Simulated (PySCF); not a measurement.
A series of derivatives of ethane

Parent skeleton `[CH3:1][CH3:2]`; one hydrogen on atom 1 is replaced by X. Hydrogens on one atom are averaged.

- GIAO PBE0/pcSseg-1 shieldings
- GFN2-xTB structure
- program: PySCF 2.14.0 with density-fitted response routines
- gas phase, non-relativistic, one conformer, fast rotation and ring inversion assumed for equivalent nuclei

δ = σ(ref) − σ, references computed at the same level: $^{13}$C, $^{1}$H vs TMS.

Parent (X = H): C1 9.5, C2 9.5, H(C1) 0.98, H(C2) 0.98 ppm. Effects are Δδ = δ(X) − δ(H), positive for deshielding.

Known members:
```
             X     C1     C2  H(C1)  H(C2)
          OCH3  +61.5   +5.3  +2.75  +0.15
         OCHF2  +57.4   +7.4  +2.89  +0.46
        OSiMe3  +51.8  +11.3  +2.85  +0.31
      N(SiH3)2  +42.1   +9.1  +2.17  +0.20
N-pyrrolidinyl  +43.7   +7.7  +1.41  +0.20
```

Four more derivatives gave (Δδ, ppm):
```json
{"compound": "1", "C1": "+19.9", "C2": "+1.6", "H(C1)": "+1.09", "H(C2)": "+0.21"}
{"compound": "2", "C1": "+23.8", "C2": "-1.6", "H(C1)": "+1.91", "H(C2)": "+0.20"}
{"compound": "3", "C1": "+18.6", "C2": "+0.1", "H(C1)": "+0.86", "H(C2)": "-0.12"}
{"compound": "4", "C1": "+19.1", "C2": "+1.0", "H(C1)": "+1.41", "H(C2)": "+0.17"}
```

Question: Their substituents are CH2F, COCF3, CONMe2, COOH. Which is which?

Answer: 1: X = CONMe2 (CCC(=O)N(C)C); 2: X = COCF3 (CCC(=O)C(F)(F)F); 3: X = CH2F (CCCF); 4: X = COOH (CCC(=O)O).

Run times: 10 timed runs behind this (PBE0/pcSseg-1 NMR shielding; inputs of 8 to 21 atoms) took 2.7 to 41 s of wall time each (median 12 s), on one thread (processor not recorded).
